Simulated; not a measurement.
Input file:

```yaml
crystal:
  periodic: [false, false, false]
  atoms:
    - {symbol: Si, position_ang: [0.000000, 0.000000, 0.000000]}
    - {symbol: Si, position_ang: [0.000000, 0.000000, 2.254714]}
basis:
  gaussian: {orbitals: 6-31G}
total_charge: 1
magnetization: {spin_polarized: false, initial_magnetization: 1}
correlation: {method: bccd, electrons: valence}
scf: {lower_state_search: full}
output: {forces: true}
```

```sh
$ dft run in.yaml --threads 1 --pin off --events-out ev --progress --plain --max-ram 2393MiB
```

Log:

```
280 factors; integrals over basis functions are off by at most 1.3e-4 eV
mean field evaluation 1: about -15710.1988 eV, gradient 3.4e0 eV
mean field evaluation 2: about -15710.2016 eV, gradient 3.4e0 eV
mean field evaluation 4: about -15710.2827 eV, gradient 1.5e-1 eV
mean field evaluation 8: about -15710.2829 eV, gradient 1.5e-5 eV
mean field evaluation 16: about -15711.3269 eV, gradient 3.5e0 eV
mean field evaluation 32: about -15711.4315 eV, gradient 8.7e-2 eV
mean field evaluation 64: about -15711.0727 eV, gradient 2.5e-6 eV
mean field evaluation 96: about -15711.0727 eV, gradient 5.8e-2 eV
mean field evaluation 128: about -15710.7297 eV, gradient 9.6e0 eV
mean field evaluation 160: about -15711.4318 eV, gradient 1.7e-3 eV
...
cycle   3  -2.91606915 eV  change    1.1e-4 eV  update   4.8e-4
cycle   4  -2.91624594 eV  change   -1.8e-4 eV  update   1.2e-4
cycle   5  -2.91631047 eV  change   -6.5e-5 eV  update   4.9e-5
cycle   6  -2.91634018 eV  change   -3.0e-5 eV  update   3.0e-5
cycle   7  -2.91635408 eV  change   -1.4e-5 eV  update   2.4e-5
cycle   8  -2.91635839 eV  change   -4.3e-6 eV  update   1.8e-5
cycle   9  -2.91635552 eV  change    2.9e-6 eV  update   8.9e-6
cycle  10  -2.91635497 eV  change    5.5e-7 eV  update   3.3e-6
cycle  11  -2.91635516 eV  change   -2.0e-7 eV  update   1.1e-6
cycle  12  -2.91635562 eV  change   -4.6e-7 eV  update   5.6e-7
the calculation of the forces begins
Total energy: -15713.98907555 eV, -577.4784472022 hartree
Atom 0 at     0.000000     0.000000     0.000000 Å, force     0.000000    -0.000000    -2.367102 eV/Å
Atom 1 at     0.000000     0.000000     2.254714 Å, force     0.000000    -0.000000     2.367102 eV/Å
Dipole moment:    -0.000000    -0.000000     0.000000 e Å
```

Forces (eV/Å):
```
Si   0.000  0.000 -2.367
Si   0.000  0.000  2.367
```

Ran on 1 thread of Arm Neoverse V1, shared host: 2.8 s wall, 0.19 GiB peak host memory.
